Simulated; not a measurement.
## A rate constant, worked out

An elementary step of C₃H₇Cl, singlet (C₃H₇Cl (CC(C)Cl) → C₃H₆ (C=CC) + HCl; Cl–C, C–H broken or loosened, Cl–H formed or tightened). The start structure is the reactant molecule, and the electronic barrier above it is 2.480 eV by CCSD(T) at an estimated basis limit (MP2 extrapolated from triple and quadruple zeta, plus CCSD(T) − MP2 in triple zeta). Computed with an electronic-structure code (basis: def2-TZVPP and def2-QZVPP); correlated methods freeze the cores. Extrapolation: Hartree–Fock as exp(−7.88 √X), correlation as X^−2.97. Harmonic wavenumbers at PBE0-D4/def2-TZVP, in cm⁻¹:

Start: 240, 269, 323, 336, 421, 642, 911, 937, 954, 1080, 1161, 1186, 1285, 1357, 1399, 1412, 1471, 1476, 1483, 1497, 3048, 3053, 3094, 3123, 3130, 3146, 3150.

Saddle: 1301i, 149, 191, 310, 358, 416, 504, 829, 939, 955, 1032, 1037, 1204, 1252, 1295, 1369, 1421, 1444, 1477, 1491, 1652, 3010, 3126, 3141, 3186, 3212, 3241.

(1) Work out the transition-state-theory rate constant at 400 K from these numbers alone (harmonic vibrations; rotation, path degeneracy and anharmonicity left out), and the Wigner tunnelling factor. Use 1 cm⁻¹ = 1.2398 × 10⁻⁴ eV and k_B = 8.617 × 10⁻⁵ eV/K.

No T1 diagnostic of these runs exceeds 0.023.

## Answers

(1) Zero-point energies, half the sums: start 41584/2 cm⁻¹ = 2.5779 eV; saddle, real modes only, 38241/2 cm⁻¹ = 2.3706 eV.
Barrier with zero-point energy: 2.480 + 2.3706 − 2.5779 = 2.2727 eV.
k_BT = 0.03447 eV, so the barrier is 65.93 k_BT.
Vibrational partition functions from the zero-point level, ln q = −Σ ln(1 − exp(−hν/k_BT)): start 2.315, saddle 2.965.
k = (k_BT/h) exp(ln q‡ − ln q) exp(−E0/k_BT), with log₁₀(k_BT/h in s⁻¹) = 12.92: log₁₀ k = 12.92 + (0.650 − 65.93)/2.3026 = -15.43, so k ≈ 4 × 10^(-16) s⁻¹.
Wigner factor: 1 + (hν‡/k_BT)²/24 = 1 + (4.68)²/24 = 1.91, too large for this simple formula to be trusted. A change of 1 kcal/mol (0.043 eV) in the barrier would change k by a factor of 3.5 at this temperature.

For scale, one of the runs: CCSD(T)/def2-TZVPP, 233 basis functions, launched by `dft run in.yaml --threads 4 --pin off --events-out ev --progress --plain --max-ram 9574MiB`. The run took 49 s on 4 CPU threads of a Oxide Virtual Turin-like (shared host), with 4.2 GiB of host memory at its peak.
